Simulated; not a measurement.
Born–Oppenheimer molecular dynamics of FH$_{5}$Si$_{2}$ (8 atoms, charge 0, multiplicity 1). It starts from a relaxed structure.

The calculation used RKS BLYP-D4/def2-SVP.

```yaml
ensemble: NVE (velocity Verlet)
time_step: 1 fs
steps_asked: 150
starting_velocities_drawn_for: 200 K
seed: 739274
```

First frame:

```xyz
8
Properties=species:S:1:pos:R:3
Si 0.021 0.064 0.010
F 0.595 -0.217 1.530
H 1.183 0.415 -0.875
H -0.919 1.235 0.071
Si -1.085 -1.876 -0.759
H -2.231 -2.219 0.148
H -1.616 -1.616 -2.142
H -0.131 -3.035 -0.810
```

What does the run give?

All steps were run.

```
steps done                                               : 150
time covered                                             : 150 fs
mean temperature over the second half                    : 104 K
spread of the potential energy over the second half      : 3.0 meV per atom
mean potential energy of the second half above the start : 9.6 meV per atom
```

The conserved energy stayed within 0.49 meV per atom of its start (net change 0.1 meV per atom), so the integration is sound. Over the second half the temperature averaged 0.52 of the 200 K drawn at the start: a run that starts near a minimum puts about half its kinetic energy into the potential. A run of 0.15 ps of so small a system gives no equilibrium averages.

What happens to the structure?

The same pairs are bonded in the first frame and the last. Pairs count as bonded within 1.25 times the sum of covalent radii (0.12 Å more for H–H). This is one draw of velocities; another would differ in detail.

How do temperature and energy run in time?


```
time (fs)  T (K)  potential energy less start (eV)  conserved less start (meV/atom)
        0    200                             0.000                             0.00
        7    112                             0.069                             0.19
       14    116                             0.067                             0.17
       21     75                             0.100                             0.34
       28     26                             0.139                             0.48
       35     75                             0.100                             0.37
       42     77                             0.097                             0.26
       49     99                             0.080                             0.26
       56    152                             0.038                             0.05
       63    108                             0.072                             0.08
       70    125                             0.060                             0.15
       77    102                             0.077                             0.12
       84     80                             0.096                             0.30
       91     98                             0.082                             0.37
       98     49                             0.120                             0.37
      105    105                             0.076                             0.31
      112     88                             0.089                             0.30
      119    114                             0.068                             0.12
      126    145                             0.044                             0.13
      133    102                             0.078                             0.20
      140    148                             0.041                             0.11
      147     89                             0.089                             0.31
```

Run time: 4.8 min on 1 thread of Arm Neoverse V1, with other jobs on the host, peak memory 0.12 GiB.
